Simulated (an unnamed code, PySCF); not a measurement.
Wanted: the gas-phase enthalpy of formation of [SiH3]C1=CCC=C1 [cyclopenta-1,4-dien-1-ylsilane] at 298 K. Reaction (SMILES): [SiH3]C1=CCC=C1 + 6 C (CH4) → 2 C=C (C2H4) [ethene] + 3 CC (C2H6) [ethane] + C[SiH3]; bond separation energy.

Each molecule is optimised on its own at B3LYP-D3(BJ)/def2-TZVP (unnamed code), one conformer each, not searched for the lowest. Correlated levels leave the core frozen unless marked. Open shells are spin-unrestricted. No spin-orbit coupling. Non-relativistic. CBS(X,Y): correlation extrapolated as X^-3; Hartree-Fock from the larger set. [CCSD(T)-MP2]/basis is that difference in the basis named. Unstable Hartree-Fock reference: [SiH3]C1=CCC=C1. Thermal terms are rigid-rotor harmonic-oscillator values from B3LYP-D3(BJ) frequencies (PySCF) at 298.15 K and 1 atm. 1 Eh = 627.5095 kcal/mol. PBE is always shown; the other two functionals were drawn at random. The atomisation route leaves out scalar relativity and anharmonic zero-point terms, the atoms' spin-orbit terms, and in the frozen-core level the core correlation. Atomic data: G2/97 table in ASE, which holds older values for B and Si.

Tabulated enthalpies of formation of the partners: C (CH4) -17.8 kcal/mol, ATcT 1.112; C=C (C2H4) 12.6 kcal/mol, ATcT 1.112; CC (C2H6) -20.0 kcal/mol, ATcT 1.112; C[SiH3] -7.0 kcal/mol, G2/97 table. G2/97 and CRC values are older and not checked against later work.

```
level                                                                   computed ΔH of the reaction (kcal/mol)  ΔHf by atomisation and measured atoms (kcal/mol)
----------------------------------------------------------------------  --------------------------------------  ------------------------------------------------
PBE/def2-TZVPD (unnamed code)                                                                                   25.5                                              15.7
B3LYP-D3(BJ)/def2-TZVPD (unnamed code + dftd3)                                                                  23.9                                              39.1
wB97X-V/def2-TZVPD (unnamed code)                                                                               22.7                                              38.3
RI-MP2/CBS(cc-pV(T+d)Z,cc-pV(Q+d)Z)+[CCSD(T)-MP2]/cc-pV(T+d)Z (unnamed code)                                    24.2                                              41.3
```

Problem. Derive ΔHf from the reaction at each level, and compare how far the levels part by the two routes.

Solution. 
The partners sum to 65.0 kcal/mol (products minus other reactants), so ΔHf = (65.0 - ΔH):
- PBE/def2-TZVPD: 39.5
- B3LYP-D3(BJ)/def2-TZVPD: 41.1
- wB97X-V/def2-TZVPD: 42.3
- RI-MP2/CBS(cc-pV(T+d)Z,cc-pV(Q+d)Z)+[CCSD(T)-MP2]/cc-pV(T+d)Z: 40.8
All levels span 2.8 kcal/mol by the reaction and 25.6 by atomisation; without PBE they span 1.5 and 3.0. The target has no sound value in the tables used.
